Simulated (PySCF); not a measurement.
Several orderings of computed values.

Species are written as SMILES; each is one conformer at its optimised geometry, gas phase, non-relativistic unless stated; the electronic structure was computed with PySCF and density fitting.

Dipoles, sizes and rotational constants follow the conformer. The torsions of the flexible species, by atom-mapped SMILES:
- `[N:1]#[C:2][CH2:3][CH2:4][SeH:5]`: C2–C3–C4–Se5 -177°, H–Se5–C4–C3 -68°
- `[CH3:1][CH2:2][CH2:3][CH2:4][O:5][c:6]1[cH:7][cH:8][cH:9][cH:10][cH:11]1`: C1–C2–C3–C4 179°, C2–C3–C4–O5 180°, C3–C4–O5–C6 180°, C4–O5–C6–C7 180°
- `[CH:1]#[C:2][CH2:3][n:4]1[cH:5][c:6]([F:7])[cH:8][c:9]1[F:10]`: C2–C3–N4–C5 77°
- `[CH3:1][Se:2][CH2:3][C:4]#[N:5]`: C1–Se2–C3–C4 -58°
- `[F:1][GeH2:2][O:3][SiH3:4]`: F1–Ge2–O3–Si4 44°

The conformers of `CC1(C)[C@@H]2CC=C(C=O)[C@H]1C2` aren't listed.

Task: Rank by HOMO–LUMO gap, lowest first (B3LYP/def2-SVPD at PBE0-D3(BJ)/def2-SVP geometries).
A. `N#CCC[SeH]` (C3H5NSe)
B. `C1C[C@@H]2C[C@H](C=1C=O)C2(C)C` (C10H14O)
C. `CCCCOc1ccccc1` (C10H14O)
D. `C1=C[O][GaH2-][O+]=C1` (C3H5GaO2)
E. `FCC` (C2H5F)
F. `C#CCn1cc(F)cc1F` (C7H5F2N)

Result: D (4.71 eV), B (5.25 eV), C (5.79 eV), A (5.89 eV), F (6.00 eV), E (9.67 eV).

Task: By how much do the two ends of that ranking differ?

Result: By 4.96 eV, between `CCF` (C2H5F) and `C1=C[O][GaH2-][O+]=C1`.

Task: Rank by dipole moment, highest first (PBE0-D3(BJ)/def2-SVP).
A. `[SiH3][GeH]([Cl])[Cl]`
B. `[GeH3][GeH2][Br]`
C. `[F][GeH2][O][SiH3]`
D. `[PH3]->[Fe](<-[PH3])(<-[PH3])([Cl])([Cl])[Cl]` [sextet]
E. `C[Se]CC#N`

Result: D (7.74 D), E (3.06 D), A (2.48 D), B (2.04 D), C (1.65 D).

Task: By how much do the two ends of that ranking differ?

Result: By 6.09 D, between `[PH3]->[Fe](<-[PH3])(<-[PH3])([Cl])([Cl])[Cl]` [sextet state] and `[F][GeH2][O][SiH3]`.

Task: Rank by static isotropic polarisability, highest first (B3LYP/def2-SVPD at PBE0-D3(BJ)/def2-SVP geometries).
A. `CC1(C)[C@@H]2CC=C(C=O)[C@H]1C2` (C10H14O)
B. `CCF` (C2H5F)
C. `C1=C[O][GaH2-][O+]=C1` (C3H5GaO2)
D. `CCCCOc1ccccc1` (C10H14O)
E. `N#CCC[SeH]` (C3H5NSe)
F. `C#CCn1cc(F)cc1F` (C7H5F2N)

Result: D (126.1 au), A (116.8 au), F (86.2 au), C (71.6 au), E (70.0 au), B (29.0 au).

Task: Give the two extremes of that set as polarisability volumes in Å³.

Result: `CCF` (C2H5F): 4.30 Å³; `CCCCOc1ccccc1`: 18.68 Å³.

Task: Rank by HOMO energy, highest first (B3LYP/def2-SVPD at PBE0-D3(BJ)/def2-SVP geometries).
A. `C(F)C` (C2H5F)
B. `C(CC[SeH])#N` (C3H5NSe)
C. `CCCCOc1ccccc1` (C10H14O)
D. `CC1(C)[C@@H]2CC=C(C=O)[C@H]1C2` (C10H14O)

Result: C (-6.18 eV), B (-6.90 eV), D (-7.12 eV), A (-9.18 eV).

Task: By how much do the two ends of that ranking differ?

Result: By 3.00 eV, between `CCCCOc1ccccc1` and `CCF` (C2H5F).

Task: Rank by electronic spatial extent ⟨r²⟩ about the centre of nuclear charge, highest first (B3LYP/def2-SVPD at PBE0-D3(BJ)/def2-SVP geometries).
A. `CCF` (C2H5F)
B. `N#CCC[SeH]` (C3H5NSe)
C. `C#CCn1cc(F)cc1F` (C7H5F2N)
D. `C1=C[O][GaH2-][O+]=C1` (C3H5GaO2)
E. `CCCCOc1ccccc1` (C10H14O)

Result: E (3009 bohr²), C (1503 bohr²), B (1027 bohr²), D (756 bohr²), A (183 bohr²).

Task: Rank by lowest singlet excitation, highest first (TDDFT B3LYP/def2-SVPD at PBE0-D3(BJ)/def2-SVP geometries).
A. `C#CCn1cc(F)cc1F` (C7H5F2N)
B. `CCF` (C2H5F)
C. `CCCCOc1ccccc1` (C10H14O)
D. `[O]1C=CC=[O+][GaH2-]1` (C3H5GaO2)
E. `N#CCC[SeH]` (C3H5NSe)
F. `CC1(C)[C@@H]2CC=C(C=O)[C@H]1C2` (C10H14O)

Result: B (8.60 eV), A (5.25 eV), C (5.03 eV), E (4.71 eV), D (4.23 eV), F (3.70 eV).

Task: Give the two extremes of that set as wavelengths.

Result: `CC1(C)[C@@H]2CC=C(C=O)[C@H]1C2`: 335 nm; `CCF` (C2H5F): 144 nm.

Wall time of the runs: PBE0-D3(BJ)/def2-SVP geometry optimisation (5 runs, 8 to 16 atoms), 24 s to 18 min each on one thread; TDDFT B3LYP/def2-SVPD (6 runs, 8 to 25 atoms), 20 s to 3.7 min each on 1 to 2 threads. They ran on various AMD EPYC, Arm Neoverse and Intel Xeon processors (where recorded). Each time covers all that its run computed. Some hosts were shared with other jobs.
